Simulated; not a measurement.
This geometry of C4H3NO (9 atoms, charge 0, multiplicity 1) is a first-order saddle point.

Method: RKS B3LYP-D4/6-31G*.

```xyz
9
Properties=species:S:1:pos:R:3
N 1.324 -2.469 -0.146
C 0.703 -1.292 -0.117
C 0.144 -0.207 -0.088
C -0.483 1.000 -0.058
C -1.052 2.072 -0.001
O -1.624 3.253 -0.075
H 2.291 -2.559 0.125
H 0.842 -3.310 -0.428
H -2.057 3.465 0.771
```

Q: Which two structures does it join? (They come from a converged band through this point; their orientation in space is the band's.)

A: No bond is made or broken.

Image 0:

```xyz
9
Properties=species:S:1:pos:R:3
N 1.297 -2.513 0.021
C 0.693 -1.310 -0.038
C 0.131 -0.230 -0.028
C -0.494 0.980 -0.027
C -1.059 2.055 0.007
O -1.632 3.233 -0.099
H 2.308 -2.503 -0.065
H 0.877 -3.245 -0.542
H -2.032 3.486 0.752
```

Image 10:

```xyz
9
Properties=species:S:1:pos:R:3
N 1.381 -2.453 -0.328
C 0.734 -1.279 -0.199
C 0.163 -0.204 -0.149
C -0.479 0.995 -0.082
C -1.060 2.058 0.011
O -1.653 3.230 -0.036
H 2.241 -2.547 0.203
H 0.804 -3.286 -0.269
H -2.041 3.440 0.832
```

Q: How far does it lie above each of them?

A: 0.8 kcal/mol above the first and 0.7 kcal/mol above the second. This is the barrier of this one path; another mechanism may lie lower.

Time of the run: 3.9 min on 2 threads of Intel(R) Xeon(R) 6975P-C (Granite Rapids) (shared host), peak memory 0.2 GiB.
